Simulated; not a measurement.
**Si2H6F radical: a barrier at many levels of theory**

How high is the barrier of this step (F1–Si3 formed, F1–Si2 broken), and how far do cheaper methods land from CCSD(T)?

Program: an electronic-structure code, Gaussian basis. Level of theory: single points in def2-TZVPP on PBE0-D4/def2-TZVP structures. These are calculated values, not measurements.

Levels: SPW92, PBE-D4, BLYP-D4, r2SCAN-D4, B97M-V, PBE0-D4, B3LYP-D4, r2SCAN0-D4, BHLYP-D4, CAM-B3LYP-D4, wB97X-V, wB97M-V, B2PLYP, PBE-QIDH, RPA on PBE, Hartree-Fock, MP2, CCSD, CCSD(T). The reference is CCSD(T) at the basis limit, from triple and quadruple zeta. Zero-point energies come from PBE0-D4 vibrations.

Correlated methods freeze the cores. Orbitals are unrestricted. B3LYP uses VWN-RPA correlation. B2PLYP carries no dispersion term here.

22 further runs of the same task are left out: 22 set aside as unsound or not needed.

## Step 1: The three structures

Charge 0, multiplicity 2. The folders r, ts and p hold the start, the saddle and the end; their coordinates stand in the first inputs.

| pair | r (Å) | ts (Å) | p (Å) |
| --- | --- | --- | --- |
| F1–Si3 | 3.277 | 1.885 | 1.604 |
| F1–Si2 | 1.603 | 1.885 | 3.276 |

## Step 2: wB97M-V/def2-TZVPP

r/in.yaml

```yaml
crystal:
  periodic: [false, false, false]
  atoms:
    - {symbol: F, position_ang: [1.138725, -1.059024, 0.529472]}
    - {symbol: Si, position_ang: [-0.287957, -1.326692, 1.210753]}
    - {symbol: Si, position_ang: [0.120443, 1.461272, -1.301591]}
    - {symbol: H, position_ang: [-0.711677, -0.097047, 1.919881]}
    - {symbol: H, position_ang: [-1.258487, -1.686817, 0.151305]}
    - {symbol: H, position_ang: [-0.121235, -2.446978, 2.167350]}
    - {symbol: H, position_ang: [-0.759048, 2.483750, -1.927243]}
    - {symbol: H, position_ang: [1.140437, 2.090167, -0.425216]}
    - {symbol: H, position_ang: [0.738798, 0.581268, -2.324712]}
basis:
  gaussian: {orbitals: def2-TZVPP}
magnetization: {spin_polarized: true, initial_magnetization: 1}
hamiltonian: {xc: {name: wB97M-V}}
```

ts/in.yaml

```yaml
crystal:
  periodic: [false, false, false]
  atoms:
    - {symbol: F, position_ang: [-0.026754, 0.004670, -0.005097]}
    - {symbol: Si, position_ang: [-0.478268, -1.308091, 1.270052]}
    - {symbol: Si, position_ang: [0.475433, 1.308599, -1.270481]}
    - {symbol: H, position_ang: [-1.051694, -0.568260, 2.411161]}
    - {symbol: H, position_ang: [-1.453025, -2.191262, 0.600613]}
    - {symbol: H, position_ang: [0.791872, -1.985539, 1.595797]}
    - {symbol: H, position_ang: [-0.720786, 2.150749, -1.466690]}
    - {symbol: H, position_ang: [1.603715, 2.035172, -0.655948]}
    - {symbol: H, position_ang: [0.859506, 0.553862, -2.479406]}
basis:
  gaussian: {orbitals: def2-TZVPP}
magnetization: {spin_polarized: true, initial_magnetization: 1}
hamiltonian: {xc: {name: wB97M-V}}
```

p/in.yaml

```yaml
crystal:
  periodic: [false, false, false]
  atoms:
    - {symbol: F, position_ang: [1.208685, 1.056374, 0.348230]}
    - {symbol: Si, position_ang: [-0.745173, -1.479091, 1.047058]}
    - {symbol: Si, position_ang: [0.570107, 1.334109, -1.096200]}
    - {symbol: H, position_ang: [-1.006944, -0.566046, 2.187890]}
    - {symbol: H, position_ang: [-1.803985, -2.516373, 0.930419]}
    - {symbol: H, position_ang: [0.604457, -2.092053, 1.128440]}
    - {symbol: H, position_ang: [-0.865032, 1.658461, -0.924841]}
    - {symbol: H, position_ang: [1.295887, 2.482238, -1.690393]}
    - {symbol: H, position_ang: [0.741998, 0.122281, -1.930603]}
basis:
  gaussian: {orbitals: def2-TZVPP}
magnetization: {spin_polarized: true, initial_magnetization: 1}
hamiltonian: {xc: {name: wB97M-V}}
```

The command line of these runs was not kept.

The runs that follow: CCSD(T)/def2-TZVPP; MP2/def2-QZVPP; Vibrations of the start structure; Vibrations of the end structure.

What does the calculation give? Wanted: barrier, CCSD(T)/CBS; reverse barrier, CCSD(T)/CBS; step energy, CCSD(T)/CBS; barrier with zero-point energy; step energy with zero-point energy; imaginary mode at the saddle; largest T1 diagnostic.

As calculated:

| quantity | value |
| --- | --- |
| barrier, CCSD(T)/CBS | 1.500 eV |
| reverse barrier, CCSD(T)/CBS | 1.500 eV |
| step energy, CCSD(T)/CBS | 0.000 eV |
| barrier with zero-point energy | 1.409 eV |
| step energy with zero-point energy | -0.000 eV |
| imaginary mode at the saddle | 596i cm⁻¹ |
| largest T1 diagnostic | 0.013 |

**Reading.** Among the functionals wB97X-V lands nearest to CCSD(T)/CBS (+0.014 eV) and SPW92 farthest (-0.773 eV). By rung, the mean size of the error is: LDA 0.773, GGA 0.514, meta-GGA 0.278, hybrid 0.154, range-separated hybrid 0.103, double hybrid 0.087 eV. PBE-D4 gives a barrier 0.528 eV too low, outside chemical accuracy (1 kcal/mol, 0.043 eV). Every functional without exact exchange puts the barrier too low, the usual mark of self-interaction error, which favours the spread-out density of a saddle. The barrier rises with the share of exact exchange, from BLYP-D4 through B3LYP-D4 to BHLYP-D4 (-0.500, -0.285, +0.041 eV). Hartree-Fock, with no correlation, is off by +0.847 eV. Zero-point motion lowers the barrier by 0.091 eV.

Run times: 136 of the runs behind this (inputs of 4 to 9 atoms) took 0.2 to 60 s of wall time each (median 1.1 s), on 4 threads (processor not recorded). Among them: BLYP-D4/def2-TZVPP (7 runs, 4 to 9 atoms), 0.3 to 1.3 s each; PBE0-D4/def2-TZVPP (7 runs, 4 to 9 atoms), 0.35 to 2 s each; r2SCAN-D4/def2-TZVPP (7 runs, 4 to 9 atoms), 0.6 to 2.3 s each; wB97M-V/def2-TZVPP (7 runs, 4 to 9 atoms), 0.8 to 4.8 s each; PBE0-D4/def2-TZVP vibrational analysis (7 runs, 4 to 9 atoms), 2.2 to 50 s each; PBE0-D4/def2-TZVP (2 runs, 9 atoms), 45 to 49 s each. This isn't a like-for-like benchmark. The program was a development build.
